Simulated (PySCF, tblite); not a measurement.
# C5H4N2O: Lewis adducts, NMR shifts, part 2 of 4

tblite 0.8.0 and PySCF 2.14.0. Atoms count from 0.

## (11) Optimising the geometry with GFN2-xTB

This step treats C₅H₅N₂O−, `[O-]Cc1cnccn1`.

Job settings and geometry (Å):

```
{"job": {"kind": "relax", "xc": "GFN2-xTB", "basis": "xTB"}, "charge": -1, "multiplicity": 1}
O      3.066700     0.255800    -0.036800
C      2.137100    -0.483200    -0.314900
C      0.726500    -0.166200    -0.097200
C      0.300900     1.100600     0.379400
N     -0.984000     1.373500     0.584900
C     -1.868100     0.429300     0.239700
C     -1.453600    -0.806200    -0.263700
N     -0.161200    -1.095500    -0.422000
H      2.327700    -1.523200    -0.702800
H      1.040500     1.841400     0.662400
H     -2.926000     0.654900     0.382100
H     -2.199400    -1.585300    -0.514400
H      2.146800    -0.983900     0.710100
```

What it wrote:

```text
step      E/eV     max force
  0    -632.94783    7.546
  1    -633.60419    4.302
  2    -633.94918    2.540
  3    -634.27227    1.270
  4    -634.33237    0.709
  5    -634.37412    0.669
  6    -634.38819    0.319
  7    -634.39369    0.258
  8    -634.39951    0.231
  9    -634.40418    0.256
 10    -634.40898    0.209
 11    -634.41354    0.164
 12    -634.41729    0.137
 13    -634.41967    0.127
 14    -634.42143    0.122
 15    -634.42326    0.132
 16    -634.42546    0.143
 17    -634.42805    0.132
 18    -634.43069    0.113
 19    -634.43288    0.103
 20    -634.43445    0.096
 21    -634.43558    0.082
 22    -634.43655    0.093
 23    -634.43745    0.082
 24    -634.43824    0.068
 25    -634.43886    0.058
 26    -634.43930    0.047
 27    -634.43960    0.050
 28    -634.43985    0.055
 29    -634.44014    0.051
 30    -634.44048    0.057
 31    -634.44089    0.075
 32    -634.44134    0.091
 33    -634.44189    0.091
 34    -634.44261    0.078
 35    -634.44349    0.102
 36    -634.44432    0.086
 37    -634.44487    0.051
 38    -634.44520    0.048
 39    -634.44543    0.042
 40    -634.44565    0.039
 41    -634.44586    0.032
 42    -634.44604    0.032
 43    -634.44616    0.030
 44    -634.44625    0.021
 45    -634.44632    0.020
 46    -634.44638    0.026
 47    -634.44644    0.028
 48    -634.44654    0.024
 49    -634.44665    0.024
 50    -634.44676    0.030
 51    -634.44686    0.034
 52    -634.44697    0.033
 53    -634.44712    0.032
 54    -634.44731    0.041
 55    -634.44750    0.037
 56    -634.44765    0.027
 57    -634.44775    0.025
 58    -634.44783    0.022
 59    -634.44790    0.024
 60    -634.44799    0.024
 61    -634.44813    0.040
 62    -634.44840    0.057
 63    -634.44886    0.067
 64    -634.44946    0.067
 65    -634.44981    0.113
 66    -634.45003    0.089
 67    -634.45056    0.053
 68    -634.45079    0.058
 69    -634.45122    0.078
 70    -634.45159    0.047
 71    -634.45177    0.051
 72    -634.45186    0.017
 73    -634.45190    0.019
 74    -634.45193    0.014
 75    -634.45195    0.008
```

Along the way: (not every step is listed)

| step | energy from step 0 (eV) | largest force (eV/Å) |
| --- | --- | --- |
| 0 | 0.0000 | 7.5460 |
| 1 | -0.6564 | 4.3017 |
| 2 | -1.0014 | 2.5400 |
| 3 | -1.3244 | 1.2701 |
| 4 | -1.3845 | 0.7089 |
| 5 | -1.4263 | 0.6690 |
| 6 | -1.4404 | 0.3195 |
| 7 | -1.4459 | 0.2577 |
| 8 | -1.4517 | 0.2309 |
| 14 | -1.4736 | 0.1222 |
| 20 | -1.4866 | 0.0960 |
| 26 | -1.4915 | 0.0466 |
| 32 | -1.4935 | 0.0912 |
| 38 | -1.4974 | 0.0476 |
| 44 | -1.4984 | 0.0213 |
| 50 | -1.4989 | 0.0297 |
| 56 | -1.4998 | 0.0273 |
| 62 | -1.5006 | 0.0571 |
| 68 | -1.5030 | 0.0584 |
| 70 | -1.5038 | 0.0473 |
| 71 | -1.5039 | 0.0513 |
| 72 | -1.5040 | 0.0168 |
| 73 | -1.5041 | 0.0187 |
| 74 | -1.5041 | 0.0137 |
| 75 | -1.5041 | 0.0081 |

Distances of close pairs at the start and the end, largest changes first:

| bond | before (Å) | after (Å) | change (Å) |
| --- | --- | --- | --- |
| O0–C1 | 1.220 | 1.304 | +0.084 |
| C1–C2 | 1.462 | 1.523 | +0.061 |
| C6–H11 | 1.107 | 1.088 | -0.020 |
| C2–N7 | 1.326 | 1.344 | +0.018 |
| C2–C3 | 1.419 | 1.402 | -0.016 |
| C5–C6 | 1.397 | 1.382 | -0.015 |
| C1–H8 | 1.126 | 1.138 | +0.012 |
| C3–N4 | 1.330 | 1.318 | -0.011 |

The end geometry stands in the next job.

## (12) Infrared spectrum with GFN2-xTB

Job settings and geometry (Å):

```
{"job": {"kind": "ir", "xc": "GFN2-xTB", "basis": "xTB"}, "charge": -1, "multiplicity": 1}
O      3.035380     0.405724     0.166343
C      2.189129    -0.560345    -0.058419
C      0.702564    -0.236243     0.008987
C      0.285886     1.064469     0.326951
N     -0.978897     1.426135     0.410358
C     -1.877870     0.462005     0.165071
C     -1.484366    -0.824447    -0.151832
N     -0.213210    -1.189859    -0.232399
H      2.300119    -1.051061    -1.079429
H      1.045184     1.811804     0.515514
H     -2.921804     0.749396     0.229929
H     -2.217157    -1.603509    -0.349852
H      2.288690    -1.441963     0.655728
```

What it wrote:

```text
mode    cm-1     km/mol
  1      49.6     13.48
  2     130.2      1.00
  3     180.0      7.79
  4     278.1     23.40
  5     364.2     15.75
  6     428.2      1.04
  7     570.1     10.24
  8     624.2      1.20
  9     685.4      0.03
 10     754.8      0.05
 11     790.1      1.42
 12     850.9      0.00
 13     894.2      0.48
 14     910.5      0.26
 15    1015.7     26.65
 16    1082.1     21.98
 17    1133.3      9.06
 18    1165.8    140.06
 19    1190.6    175.98
 20    1218.8      1.08
 21    1231.2     13.77
 22    1252.0     11.50
 23    1293.8      5.61
 24    1329.9      1.97
 25    1417.7     52.06
 26    1421.5     57.12
 27    1455.8    314.99
 28    1519.9      6.89
 29    2285.1    401.96
 30    2402.9    753.12
 31    2969.0    129.54
 32    3007.1    167.46
 33    3060.2     11.85
ZPE 233.048  H(298)-E 253.944  G(298)-E 150.658 kJ/mol  S 346.42 J/(mol K)
```

Which atoms move in the most intense modes:

| cm⁻¹ | km/mol | atoms |
| --- | --- | --- |
| 1166 | 140.1 | H10 29 %, C2 26 %, C1 12 % |
| 1191 | 176.0 | C1 51 %, O0 26 %, H10 10 % |
| 1422 | 57.1 | C6 27 %, C2 15 %, H11 15 %, C3 11 % |
| 1456 | 315.0 | C5 31 %, N7 19 %, N4 17 %, C2 15 % |
| 2285 | 402.0 | H12 50 %, H8 43 % |
| 2403 | 753.1 | H8 52 %, H12 45 % |
| 2969 | 129.5 | H11 90 % |
| 3007 | 167.5 | H10 89 % |

## (13) Relaxing the molecule at PBE0-D3(BJ)/ma-def2-SVP

This step treats C₅H₅N₂O−, `[O-]Cc1cnccn1`.

Settings changed since step 12:

```diff
@@ -1,2 +1,2 @@
-{"job": {"kind": "ir", "xc": "GFN2-xTB", "basis": "xTB"}, "charge": -1, "multiplicity": 1}
+{"job": {"xc": "PBE0", "basis": "ma-def2-SVP", "d3": "d3bj", "grid": 1, "kind": "geom"}, "charge": -1, "multiplicity": 1}
 O      3.035380     0.405724     0.166343
```

What it wrote:

```text
step   0  E = -377.57447350  max force = 0.017048
step   1  E = -377.57640525  max force = 0.004114
step   2  E = -377.57645535  max force = 0.001214
step   3  E = -377.57645856  max force = 0.000303
optimisation converged
```

Wall time 41 s (1 thread of Arm Neoverse V1, shared host); peak memory 0.65 GiB.

The steps of the relaxation:

| step | energy from step 0 (eV) | largest force component (eV/Å) |
| --- | --- | --- |
| 0 | 0.0000 | 0.8766 |
| 1 | -0.0526 | 0.2116 |
| 2 | -0.0539 | 0.0624 |
| 3 | -0.0540 | 0.0156 |

Distances of close pairs at the start and the end, largest changes first:

| bond | before (Å) | after (Å) | change (Å) |
| --- | --- | --- | --- |
| O0–C1 | 1.304 | 1.320 | +0.016 |
| C3–H9 | 1.082 | 1.095 | +0.013 |
| C3–N4 | 1.318 | 1.331 | +0.013 |
| C5–H10 | 1.085 | 1.097 | +0.012 |
| C5–C6 | 1.382 | 1.394 | +0.012 |
| C6–H11 | 1.088 | 1.098 | +0.011 |
| C2–C3 | 1.402 | 1.411 | +0.009 |
| C2–N7 | 1.344 | 1.337 | -0.007 |

The final coordinates are the input of the step that follows.

| at the end point | value |
| --- | --- |
| point group (found at 0.08 Å tolerance) | Cs |
| rotational constants (GHz, main isotopes) | 5.233, 1.629, 1.252 |

## (14) Harmonic vibrations (C5H5N2O−): PBE0-D3(BJ)/ma-def2-SVP

Job settings and geometry (Å):

```
{"job": {"xc": "PBE0", "basis": "ma-def2-SVP", "d3": "d3bj", "grid": 2, "kind": "hessian"}, "charge": -1, "multiplicity": 1}
O      2.992433     0.469780     0.176592
C      2.195024    -0.553680    -0.064492
C      0.704700    -0.252850     0.014558
C      0.301355     1.061060     0.333146
N     -0.977193     1.420229     0.418604
C     -1.877267     0.463086     0.181093
C     -1.489172    -0.838125    -0.133816
N     -0.210661    -1.199970    -0.215377
H      2.293255    -1.041901    -1.091128
H      1.101340     1.787126     0.511197
H     -2.938300     0.734808     0.243018
H     -2.245839    -1.611153    -0.324343
H      2.305500    -1.458008     0.622715
```

What it wrote:

```text
coarse grid: 11744 points
cycle   1  E = -377.3310880876  dE =  1.351e+00  |g| = 9.007e-01  |ddm| = 5.004e+00
cycle   2  E = -372.1621388747  dE =  5.169e+00  |g| = 3.052e+00  |ddm| = 9.239e+01
cycle   3  E = -377.4231287325  dE = -5.261e+00  |g| = 5.736e-01  |ddm| = 9.161e+01
cycle   4  E = -377.4866199673  dE = -6.349e-02  |g| = 3.973e-01  |ddm| = 1.407e+00
cycle   5  E = -377.5177453494  dE = -3.113e-02  |g| = 1.403e-01  |ddm| = 1.758e+00
cycle   6  E = -377.5222365157  dE = -4.491e-03  |g| = 6.100e-02  |ddm| = 1.004e+00
cycle   7  E = -377.5231344542  dE = -8.979e-04  |g| = 2.119e-02  |ddm| = 1.703e-01
cycle   8  E = -377.5232368292  dE = -1.024e-04  |g| = 5.822e-03  |ddm| = 6.624e-02
cycle   9  E = -377.5232444447  dE = -7.616e-06  |g| = 2.053e-03  |ddm| = 1.451e-02
final grid: 116096 points
cycle  10  E = -377.5764595150  dE = -1.209e-05  |g| = 1.167e-02  |ddm| = 1.328e-01
cycle  11  E = -377.5763927211  dE =  6.679e-05  |g| = 2.144e-02  |ddm| = 1.493e-01
cycle  12  E = -377.5764875536  dE = -9.483e-05  |g| = 2.220e-03  |ddm| = 1.371e-01
cycle  13  E = -377.5764887727  dE = -1.219e-06  |g| = 2.477e-04  |ddm| = 1.709e-02
cycle  14  E = -377.5764887796  dE = -6.910e-09  |g| = 1.826e-04  |ddm| = 7.023e-04
cycle  15  E = -377.5764887873  dE = -7.655e-09  |g| = 3.252e-05  |ddm| = 5.673e-04
cycle  16  E = -377.5764887875  dE = -1.676e-10  |g| = 2.050e-05  |ddm| = 1.102e-04
cycle  17  E = -377.5764887876  dE = -1.064e-10  |g| = 2.429e-06  |ddm| = 1.262e-04
cycle  18  E = -377.5764887876  dE = -4.547e-13  |g| = 1.256e-06  |ddm| = 2.184e-05
converged SCF energy = -377.5764887876

mode    cm-1
  1     107.6
  2     181.2
  3     216.8
  4     421.3
  5     445.8
  6     454.6
  7     604.9
  8     659.3
  9     757.4
 10     816.1
 11     833.6
 12     931.8
 13     948.6
 14    1002.9
 15    1036.8
 16    1081.0
 17    1160.2
 18    1213.1
 19    1221.6
 20    1262.7
 21    1281.6
 22    1311.7
 23    1348.8
 24    1411.5
 25    1418.7
 26    1506.3
 27    1612.1
 28    1642.2
 29    2612.6
 30    2655.5
 31    3135.2
 32    3161.3
 33    3208.9
ZPE 249.205  H(298)-E 268.291  G(298)-E 168.659 kJ/mol  S 334.17 J/(mol K)
```

It took 9.9 min on 1 thread of Arm Neoverse V1, shared host; peak memory 2.5 GiB.

Zero-point energy 249.21 kJ/mol (xTB gave 233.05).

## (15) Single point (C₅H₅N₂O−): wB97X-D3(BJ)/ma-def2-SVP

Geometry: PBE0-D3(BJ)/ma-def2-SVP.

Settings changed since step 14:

```diff
@@ -1,2 +1,2 @@
-{"job": {"xc": "PBE0", "basis": "ma-def2-SVP", "d3": "d3bj", "grid": 2, "kind": "hessian"}, "charge": -1, "multiplicity": 1}
+{"job": {"kind": "sp", "xc": "wB97X", "basis": "ma-def2-SVP", "d3": "d3bj", "grid": 2}, "charge": -1, "multiplicity": 1}
 O      2.992433     0.469780     0.176592
```

What it wrote:

```text
coarse grid: 11744 points
cycle   1  E = -377.8745905387  dE =  1.648e+00  |g| = 9.440e-01  |ddm| = 4.850e+00
cycle   2  E = -377.4274508800  dE =  4.471e-01  |g| = 1.716e+00  |ddm| = 4.367e+01
cycle   3  E = -378.0742406151  dE = -6.468e-01  |g| = 1.673e-01  |ddm| = 4.033e+01
cycle   4  E = -378.0796150115  dE = -5.374e-03  |g| = 1.066e-01  |ddm| = 6.655e-01
cycle   5  E = -378.0822444130  dE = -2.629e-03  |g| = 1.527e-02  |ddm| = 4.448e-01
cycle   6  E = -378.0823906021  dE = -1.462e-04  |g| = 7.406e-03  |ddm| = 1.870e-01
cycle   7  E = -378.0824253811  dE = -3.478e-05  |g| = 2.461e-03  |ddm| = 5.523e-02
cycle   8  E = -378.0824366509  dE = -1.127e-05  |g| = 1.547e-03  |ddm| = 2.721e-02
cycle   9  E = -378.0824393477  dE = -2.697e-06  |g| = 6.930e-04  |ddm| = 9.439e-03
final grid: 116096 points
cycle  10  E = -378.1273427525  dE = -1.902e-05  |g| = 5.002e-03  |ddm| = 5.780e-02
cycle  11  E = -378.1273409089  dE =  1.844e-06  |g| = 6.194e-03  |ddm| = 3.924e-02
cycle  12  E = -378.1273479603  dE = -7.051e-06  |g| = 3.238e-04  |ddm| = 2.389e-02
cycle  13  E = -378.1273480210  dE = -6.070e-08  |g| = 2.026e-04  |ddm| = 1.655e-03
cycle  14  E = -378.1273480418  dE = -2.078e-08  |g| = 8.176e-05  |ddm| = 7.408e-04
cycle  15  E = -378.1273480470  dE = -5.237e-09  |g| = 4.001e-05  |ddm| = 2.957e-04
converged SCF energy = -378.1273480470
```

Wall time 13 s (1 thread of Arm Neoverse V1, shared host); peak memory 0.89 GiB.

## (16) Single point (C₅H₅N₂O−): wB97X-D3(BJ)/ma-def2-SVP in dichloromethane

Geometry: PBE0-D3(BJ)/ma-def2-SVP.

Settings changed since step 15:

```diff
@@ -1,2 +1,2 @@
-{"job": {"kind": "sp", "xc": "wB97X", "basis": "ma-def2-SVP", "d3": "d3bj", "grid": 2}, "charge": -1, "multiplicity": 1}
+{"job": {"kind": "sp", "xc": "wB97X", "basis": "ma-def2-SVP", "d3": "d3bj", "grid": 2, "solvent": "dichloromethane"}, "charge": -1, "multiplicity": 1}
 O      2.992433     0.469780     0.176592
```

What it wrote:

```text
final grid: 116096 points
cycle   1  E = -378.2190116087  dE = -4.015e-03  |g| = 4.673e-02  |ddm| = 2.227e+00
cycle   2  E = -378.2193820373  dE = -3.704e-04  |g| = 4.443e-02  |ddm| = 3.799e-01
cycle   3  E = -378.2198241720  dE = -4.421e-04  |g| = 7.374e-03  |ddm| = 1.423e-01
cycle   4  E = -378.2198642781  dE = -4.011e-05  |g| = 4.713e-03  |ddm| = 9.387e-02
cycle   5  E = -378.2198717304  dE = -7.452e-06  |g| = 7.094e-04  |ddm| = 2.249e-02
cycle   6  E = -378.2198725074  dE = -7.770e-07  |g| = 4.046e-04  |ddm| = 1.036e-02
cycle   7  E = -378.2198726649  dE = -1.575e-07  |g| = 1.797e-04  |ddm| = 3.776e-03
cycle   8  E = -378.2198726983  dE = -3.343e-08  |g| = 7.397e-05  |ddm| = 1.261e-03
cycle   9  E = -378.2198727031  dE = -4.784e-09  |g| = 3.627e-05  |ddm| = 6.868e-04
converged SCF energy = -378.2198727031
```

Wall time 8.4 s (1 thread of Arm Neoverse V1, shared host); peak memory 0.98 GiB.

## (17) Single point (C5H4N2O): wB97X-D3(BJ)/ma-def2-SVP in dichloromethane

Geometry: PBE0-D3(BJ)/ma-def2-SVP.

Job settings and geometry (Å):

```
{"job": {"kind": "sp", "xc": "wB97X", "basis": "ma-def2-SVP", "d3": "d3bj", "grid": 2, "solvent": "dichloromethane"}, "charge": 0, "multiplicity": 1}
O      3.050459     0.261882    -0.031483
C      2.147780    -0.491822    -0.291837
C      0.709004    -0.158595    -0.100404
C      0.303353     1.085978     0.399968
N     -0.980816     1.377323     0.573594
C     -1.857151     0.430995     0.248528
C     -1.454039    -0.811991    -0.252665
N     -0.172656    -1.104508    -0.427033
H      2.318648    -1.516313    -0.701560
H      1.049847     1.844111     0.657140
H     -2.919101     0.658890     0.388925
H     -2.190901    -1.578558    -0.514290
```

What it wrote:

```text
final grid: 110720 points
cycle   1  E = -377.5120482621  dE = -9.030e-04  |g| = 3.043e-02  |ddm| = 5.312e-01
cycle   2  E = -377.5120720833  dE = -2.382e-05  |g| = 3.356e-02  |ddm| = 1.346e-01
cycle   3  E = -377.5122889063  dE = -2.168e-04  |g| = 4.349e-03  |ddm| = 5.064e-02
cycle   4  E = -377.5122984190  dE = -9.513e-06  |g| = 2.537e-03  |ddm| = 3.090e-02
cycle   5  E = -377.5123006746  dE = -2.256e-06  |g| = 4.283e-04  |ddm| = 9.242e-03
cycle   6  E = -377.5123008648  dE = -1.902e-07  |g| = 1.787e-04  |ddm| = 3.064e-03
cycle   7  E = -377.5123009021  dE = -3.737e-08  |g| = 9.587e-05  |ddm| = 1.591e-03
cycle   8  E = -377.5123009099  dE = -7.793e-09  |g| = 3.370e-05  |ddm| = 4.961e-04
converged SCF energy = -377.5123009099
```

Run time: 6.9 s. Hardware: 1 thread of Arm Neoverse V1, shared host; peak memory 0.93 GiB.

## (18) Single point (H−): wB97X-D3(BJ)/aug-cc-pVQZ in dichloromethane

Geometry: atom.

Job settings and geometry (Å):

```
{"job": {"kind": "sp", "xc": "wB97X", "basis": "aug-cc-pVQZ", "d3": "d3bj", "grid": 2, "solvent": "dichloromethane"}, "charge": -1, "multiplicity": 1}
H      0.000000     0.000000     0.000000
```

What it wrote:

```text
final grid: 5376 points
cycle   1  E = -0.6473875794  dE = -2.108e-02  |g| = 5.919e-02  |ddm| = 5.082e-01
cycle   2  E = -0.6505879401  dE = -3.200e-03  |g| = 2.151e-02  |ddm| = 2.311e-01
cycle   3  E = -0.6512477756  dE = -6.598e-04  |g| = 2.206e-03  |ddm| = 1.373e-01
cycle   4  E = -0.6512569050  dE = -9.129e-06  |g| = 7.750e-05  |ddm| = 1.744e-02
cycle   5  E = -0.6512569083  dE = -3.271e-09  |g| = 7.332e-06  |ddm| = 3.832e-04
converged SCF energy = -0.6512569083
```

Wall time 0.06 s (1 thread of Arm Neoverse V1, shared host).

## (19) Geometry optimisation with GFN2-xTB

This step treats C₆H₇N₂O−, `C[C@@H]([O-])c1cnccn1`.

Job settings and geometry (Å):

```
{"job": {"kind": "relax", "xc": "GFN2-xTB", "basis": "xTB"}, "charge": -1, "multiplicity": 1}
O      3.066700     0.255800    -0.036800
C      2.137100    -0.483200    -0.314900
C      0.726500    -0.166200    -0.097200
C      0.300900     1.100600     0.379400
N     -0.984000     1.373500     0.584900
C     -1.868100     0.429300     0.239700
C     -1.453600    -0.806200    -0.263700
N     -0.161200    -1.095500    -0.422000
H      2.327700    -1.523200    -0.702800
H      1.040500     1.841400     0.662400
H     -2.926000     0.654900     0.382100
H     -2.199400    -1.585300    -0.514400
C      2.214200    -0.047800    -1.741200
H      3.270400    -0.167600    -2.150900
H      1.537100    -0.651400    -2.383000
H      1.921000     1.019000    -1.833600
```

What it wrote:

```text
step      E/eV     max force
  0    -718.35215    9.809
  1    -719.39743    4.651
  2    -719.84169    2.858
  3    -720.25792    1.096
  4    -720.34784    1.090
  5    -720.47996    1.164
  6    -720.53396    0.543
  7    -720.56287    0.360
  8    -720.57669    0.302
  9    -720.58298    0.225
 10    -720.58643    0.165
 11    -720.58908    0.125
 12    -720.59168    0.164
 13    -720.59437    0.180
 14    -720.59695    0.137
 15    -720.59926    0.117
 16    -720.60125    0.106
 17    -720.60309    0.116
 18    -720.60494    0.120
 19    -720.60703    0.140
 20    -720.60971    0.140
 21    -720.61283    0.175
 22    -720.61567    0.144
 23    -720.61772    0.089
 24    -720.61916    0.078
 25    -720.62044    0.107
 26    -720.62187    0.105
 27    -720.62337    0.119
 28    -720.62484    0.134
 29    -720.62625    0.118
 30    -720.62757    0.100
 31    -720.62862    0.109
 32    -720.62945    0.092
 33    -720.63026    0.096
 34    -720.63115    0.089
 35    -720.63216    0.096
 36    -720.63320    0.099
 37    -720.63419    0.099
 38    -720.63521    0.111
 39    -720.63627    0.109
 40    -720.63730    0.092
 41    -720.63826    0.084
 42    -720.63930    0.095
 43    -720.64066    0.095
 44    -720.64241    0.107
 45    -720.64398    0.094
 46    -720.64492    0.055
 47    -720.64543    0.054
 48    -720.64585    0.056
 49    -720.64636    0.071
 50    -720.64693    0.069
 51    -720.64746    0.057
 52    -720.64793    0.064
 53    -720.64843    0.059
 54    -720.64899    0.066
 55    -720.64951    0.061
 56    -720.64990    0.053
 57    -720.65018    0.040
 58    -720.65042    0.040
 59    -720.65062    0.040
 60    -720.65080    0.034
 61    -720.65099    0.037
 62    -720.65125    0.058
 63    -720.65157    0.064
 64    -720.65184    0.046
 65    -720.65202    0.027
 66    -720.65213    0.031
 67    -720.65224    0.032
 68    -720.65238    0.032
 69    -720.65252    0.030
 70    -720.65267    0.033
 71    -720.65290    0.040
 72    -720.65331    0.073
 73    -720.65405    0.098
 74    -720.65531    0.118
 75    -720.65733    0.163
 76    -720.66060    0.201
 77    -720.66577    0.302
 78    -720.67249    0.356
 79    -720.68090    0.309
 80    -720.66857    0.885
 81    -720.68676    0.402
 82    -720.68819    0.365
 83    -720.69535    0.366
 84    -720.69855    0.210
 85    -720.70120    0.137
 86    -720.70470    0.107
 87    -720.70791    0.176
 88    -720.70865    0.240
 89    -720.71134    0.107
 90    -720.71233    0.073
 91    -720.71367    0.073
 92    -720.71488    0.069
 93    -720.71527    0.055
 94    -720.71563    0.056
 95    -720.71594    0.041
 96    -720.71621    0.042
 97    -720.71633    0.030
 98    -720.71638    0.018
 99    -720.71642    0.016
100    -720.71645    0.014
101    -720.71648    0.015
102    -720.71652    0.015
103    -720.71655    0.014
104    -720.71659    0.014
105    -720.71663    0.015
106    -720.71668    0.016
107    -720.71675    0.020
108    -720.71687    0.026
109    -720.71707    0.030
110    -720.71733    0.035
111    -720.71762    0.036
112    -720.71783    0.031
113    -720.71799    0.022
114    -720.71811    0.019
115    -720.71818    0.018
116    -720.71821    0.011
117    -720.71822    0.005
```

The steps of the relaxation: (not every step is listed)

| step | energy from step 0 (eV) | largest force (eV/Å) |
| --- | --- | --- |
| 0 | 0.0000 | 9.8090 |
| 1 | -1.0453 | 4.6510 |
| 2 | -1.4895 | 2.8579 |
| 3 | -1.9058 | 1.0956 |
| 4 | -1.9957 | 1.0900 |
| 5 | -2.1278 | 1.1636 |
| 6 | -2.1818 | 0.5428 |
| 7 | -2.2107 | 0.3598 |
| 8 | -2.2245 | 0.3016 |
| 18 | -2.2528 | 0.1198 |
| 28 | -2.2727 | 0.1336 |
| 38 | -2.2831 | 0.1110 |
| 48 | -2.2937 | 0.0564 |
| 58 | -2.2983 | 0.0400 |
| 68 | -2.3002 | 0.0320 |
| 78 | -2.3203 | 0.3560 |
| 88 | -2.3565 | 0.2404 |
| 98 | -2.3642 | 0.0180 |
| 108 | -2.3647 | 0.0264 |
| 112 | -2.3657 | 0.0311 |
| 113 | -2.3658 | 0.0224 |
| 114 | -2.3660 | 0.0188 |
| 115 | -2.3660 | 0.0182 |
| 116 | -2.3661 | 0.0112 |
| 117 | -2.3661 | 0.0054 |

Distances of close pairs at the start and the end, largest changes first:

| bond | before (Å) | after (Å) | change (Å) |
| --- | --- | --- | --- |
| O0–C1 | 1.220 | 1.342 | +0.122 |
| C1–C12 | 1.493 | 1.550 | +0.057 |
| C12–H13 | 1.139 | 1.089 | -0.050 |
| C1–C2 | 1.462 | 1.498 | +0.036 |
| C12–H15 | 1.110 | 1.087 | -0.023 |
| C5–C6 | 1.397 | 1.375 | -0.022 |
| C2–N7 | 1.326 | 1.347 | +0.022 |
| C12–H14 | 1.111 | 1.091 | -0.020 |

The end geometry stands in the next job.

[end of part 2 of 4]
